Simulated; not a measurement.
Diatomic NH, multiplicity 3 (the spin of the measured ground state).

| level | bond energy D_e (kJ/mol) |
|---|---|
| r2SCAN/def2-TZVPP | 351.0 |
| B3LYP/def2-TZVPP | 366.6 |
| BHLYP/def2-TZVPP | 348.6 |
| CAM-B3LYP/def2-TZVPP | 362.9 |
| wB97X-V/def2-TZVPP | 354.6 |
| wB97M-V/def2-TZVPP | 355.1 |
| CCSD/aug-cc-pVTZ | 332.7 |
| CCSD/def2-TZVPP | 328.8 |
| CCSD/aug-cc-pVQZ | 338.6 |
| CCSD/def2-QZVPP | 337.0 |
| CCSD(T)/aug-cc-pVTZ | 337.1 |
| CCSD(T)/aug-cc-pVQZ | 343.1 |
| CCSD(T)/def2-QZVPP | 341.4 |
| CCSD(T)/aug-cc-pV5Z | 344.8 |

The rows run from 328.8 (CCSD/def2-TZVPP) to 366.6 kJ/mol (B3LYP/def2-TZVPP). From aug-cc-pVTZ to aug-cc-pV5Z CCSD(T) changes by 7.7. The 6 functionals in def2-TZVPP without D3 or D4 span 18.0, from BHLYP to B3LYP.

D_e counts from the fitted minimum to each atom's lowest state at the same level, without counterpoise.

Frozen-core correlation.

Programs: an electronic-structure code.
